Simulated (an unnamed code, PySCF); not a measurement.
Molecule: CH$_{2}$N, net charge 0, doublet state. It need not be the lowest isomer of its formula. 
Geometry from a B3LYP-D3(BJ)/def2-TZVP (unnamed code) optimisation:
```xyz
4

C     -0.0120     0.0143    -0.5005
N      0.0177    -0.0210     0.7362
H      0.8654     0.3150    -1.0886
H     -0.9171    -0.2537    -1.0620
```
Charge 0, spin multiplicity 2.

Dipole moments at this geometry, in debye (magnitudes).

```
level                 program  dipole (D)
--------------------  -------  ----------
HF/def2-TZVPD           PySCF         ___
SVWN5/def2-TZVPD      unnamed        2.57
TPSSh/def2-TZVPD        PySCF        2.46
r2SCANh/def2-TZVPD    unnamed        2.50
r2SCAN0/def2-TZVPD    unnamed        2.51
PW6B95/def2-TZVPD       PySCF        2.48
MN15/def2-TZVPD         PySCF        2.50
HSE06/def2-TZVPD      unnamed        2.49
CAM-B3LYP/def2-TZVPD  unnamed        2.55
CCSD(T)/aug-cc-pVDZ   unnamed         ___
```

**Question.** Fill in the missing entries.

**Answer.** 
- HF/def2-TZVPD, dipole (D): 2.47
- CCSD(T)/aug-cc-pVDZ, dipole (D): 2.45
